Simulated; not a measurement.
HNB, quartet along the scale of all distances

Starting geometry (PBE0/def2-TZVP stationary point for this spin, not checked as a minimum):

```yaml
atoms:
  - { symbol: B, position_ang: [0.0000, 0.0798, 0.8638] }
  - { symbol: N, position_ang: [0.0000, -0.1176, -0.5879] }
  - { symbol: H, position_ang: [0.0000, 0.7790, -1.0947] }
```

From there all distances are scaled together; atoms are numbered as listed. Energies are in kJ/mol, counted from the starting geometry at the same level.

Basis 6-31G. Only valence electrons are correlated (noble-gas cores frozen). Prefix R: restricted or restricted open-shell reference; prefix U: unrestricted.

Unrestricted rows (U) aren't spin-pure: their determinants' ⟨S²⟩ exceeds S(S+1) by up to 0.98, so they mix in states of higher spin. Coupled cluster chose its determinant by a search with trial CCSD, here up to 0.84 eV above the lowest Hartree–Fock solution of its kind. A value is left out where its run failed or describes another state than the reference as far as symmetry and spin tell, or, spin-broken singlets apart, can't be checked. The reference follows the lowest state, whose symmetry changes from A' to A'' between 0.885 and 1.000, from A'' to A' between 1.970 and 2.421.

Full CI is exact within this basis and frozen core; it isn't the basis-set limit. The frozen core follows each run's orbitals, which can shift R against U totals by a few meV.

```tsv
scale of all distances	full CI	unpaired electrons (full CI)	error UMP2	error UCCSD	error UCCSD(T)	error UCCSDT	error UCCSDT(Q)	error RCCSDTQ
0.885	117.1	3.32	–	–	–	–	–	–
1.000	0.0	3.02	0.0	0.0	0.0	0.0	0.0	0.0
1.126	24.2	3.04	13.1	3.0	0.8	0.3	-0.1	0.0
1.285	125.5	3.10	58.1	5.5	2.3	0.7	0.0	0.1
1.476	227.0	3.22	94.2	4.6	3.2	0.6	0.4	0.0
1.749	304.1	3.60	65.0	1.5	1.8	0.0	0.2	0.0
1.970	334.9	4.10	40.9	-0.1	1.5	-0.4	0.0	0.0*
2.421	358.4	4.81	20.3	-3.8	0.7	-0.6	0.0	0.0*
```

An asterisk marks runs whose energy the program itself flagged as in doubt.

Unpaired electrons are Σ n²(2−n)² over natural occupations. Errors are those of relative energies. In total energy the starting point itself misses full CI by: UMP2 55.6, UCCSD 8.9, UCCSD(T) 2.3, UCCSDT 0.7, UCCSDT(Q) -0.1, RCCSDTQ 0.0 kJ/mol.

Spread of the error over the points with a reference, to 2.421 (largest less smallest): RCCSDTQ 0.1 (7 of 8 points), UCCSDT(Q) 0.4 (7 of 8 points), UCCSDT 1.3 (7 of 8 points), UCCSD(T) 3.2 (7 of 8 points), UCCSD 9.3 (7 of 8 points), UMP2 94.2 (7 of 8 points) kJ/mol.

Going outwards, the relative energy of UCCSD first misses by more than 4.2 kJ/mol (1 kcal/mol) at 1.285.

Time and hardware: 176 timed runs behind this (inputs of 3 atoms) took 0.12 s to 3.3 min of wall time each (median 0.81 s), on one thread of AMD EPYC 9R45. For example: PBE0/6-31G (8 runs), 0.24 to 1.2 s each; PBE/6-31G (8 runs), 0.3 to 1.4 s each; CCSD(T)/6-31G (16 runs), 0.45 to 5.5 s each; CCSDT(Q)/6-31G (16 runs), 1.4 to 8 s each; CCSDTQ/6-31G (8 runs), 18 to 61 s each. Launch command: `dft run in.yaml --threads 1 --pin off --events-out ev --progress --plain --max-ram 2393MiB`. The times give a sense of scale, and aren't a controlled comparison. The hosts were shared, so the times are rough. The program was a development build.
